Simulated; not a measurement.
Molecule: CN, net charge 0, doublet state. 
Coordinates optimised at B3LYP-D3(BJ)/def2-TZVP:
```xyz
2

C      0.0000     0.0000    -0.6258
N      0.0000     0.0000     0.5364
```
Charge 0, spin multiplicity 2.

Basis-set convergence of Hartree-Fock and CCSD(T) correlation energies (hartree) with the program. Correlated levels leave the core frozen unless marked. UHF or UKS for open shells. No spin-orbit coupling. Non-relativistic.

The UHF reference is spin-contaminated (<S^2> 0.37 over the pure value in the largest basis). The T1 diagnostic of CCSD in the largest basis is 0.086, which is high, so the coupled-cluster rows are less sure than usual.

```
basis       functions      E(HF)  E(corr, CCSD(T))
----------  ---------  ---------  ----------------
def2-SVP           28  -92.12906          -0.27313
def2-TZVPP         62  -92.23899          -0.32900
def2-QZVPP        114  -92.24261          -0.34725
```

Extrapolating the two largest sets (X = 3 and 4) as X^-3: E(corr) = (64·(-0.34725) - 27·(-0.32900))/37 = -0.3606 Eh, an estimate of the basis-set limit. The largest set recovers 96.3 % of it, the smallest 75.8 %.
